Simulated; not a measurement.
A nudged elastic band was laid between two geometries of C$_{3}$H$_{4}$O$_{2}$ (9 atoms, charge 0, multiplicity 1).

Method: RKS PBE-D4/def2-SVP.

| Property | Result |
| --- | --- |
| movable images | 5 |
| climbing image | yes |
| spring | 5.0 eV/Å² |
| optimiser | quadratic models (default) |
| start path | through a guess of the saddle point |
| force threshold | 0.05 eV/Å |
| iteration limit | 60 |
| end points | relaxed |

Image 0:

```xyz
9
Properties=species:S:1:pos:R:3
O 0.612 -0.321 1.896
C 1.041 -0.142 0.774
C 0.179 -0.273 -0.470
C -1.163 0.443 -0.326
O -1.709 1.039 -1.227
H 2.118 0.153 0.593
H -0.069 -1.356 -0.568
H 0.688 0.047 -1.399
H -1.608 0.363 0.710
```

Image 6:

```xyz
9
Properties=species:S:1:pos:R:3
O 0.919 0.504 1.724
C 0.987 -0.287 0.805
C 0.246 -0.093 -0.507
C -1.213 0.312 -0.298
O -2.125 -0.071 -0.996
H 1.603 -1.234 0.883
H 0.311 -0.964 -1.188
H 0.726 0.777 -1.014
H -1.365 1.012 0.575
```

Problem. Which bonds break or form, and what moves?

Solution. No bond is made or broken. The dihedral H6–C2–C3–H7 goes from 112 to 6°. The two ends are copies of one structure, up to a mirror image or an exchange of like atoms.

Problem. Give the energies along the band, and the barrier.

Solution. It converged. The highest image is number 3 of 0 to 6, 0.7 kcal/mol above the ends, which have the same energy within 2 meV. A vibrational analysis at the climbing image gives one clearly imaginary mode, 87i cm⁻¹: a first-order saddle point.

```json
{"image": "0", "path coordinate (Å)": "0.00", "energy (kcal/mol)": "0.0", "dihedral H6–C2–C3–H7 (°)": "112"}
{"image": "1", "path coordinate (Å)": "0.47", "energy (kcal/mol)": "0.2", "dihedral H6–C2–C3–H7 (°)": "95"}
{"image": "2", "path coordinate (Å)": "0.94", "energy (kcal/mol)": "0.6", "dihedral H6–C2–C3–H7 (°)": "80"}
{"image": "3", "path coordinate (Å)": "1.41", "energy (kcal/mol)": "0.7", "dihedral H6–C2–C3–H7 (°)": "71"}
{"image": "4", "path coordinate (Å)": "1.90", "energy (kcal/mol)": "0.4", "dihedral H6–C2–C3–H7 (°)": "50"}
{"image": "5", "path coordinate (Å)": "2.40", "energy (kcal/mol)": "0.1", "dihedral H6–C2–C3–H7 (°)": "28"}
{"image": "6", "path coordinate (Å)": "2.89", "energy (kcal/mol)": "0.0", "dihedral H6–C2–C3–H7 (°)": "6"}
```

Problem. What is the geometry of the highest image?

Solution. 
```xyz
9
Properties=species:S:1:pos:R:3:forces:R:3
O 0.538 -0.128 1.920 0.01 0.02 0.01
C 1.010 -0.245 0.807 -0.01 0.01 -0.01
C 0.200 -0.163 -0.468 -0.01 0.00 0.00
C -1.205 0.410 -0.304 0.00 0.00 0.01
O -2.067 0.309 -1.151 0.00 0.00 0.00
H 2.117 -0.435 0.658 0.00 -0.02 0.01
H 0.125 -1.179 -0.917 0.01 0.00 -0.01
H 0.752 0.430 -1.233 0.00 0.01 0.01
H -1.383 0.954 0.669 0.00 0.00 -0.01
```

Run time: 98 s on 1 thread of Arm Neoverse V2 (shared host), peak memory 0.11 GiB.
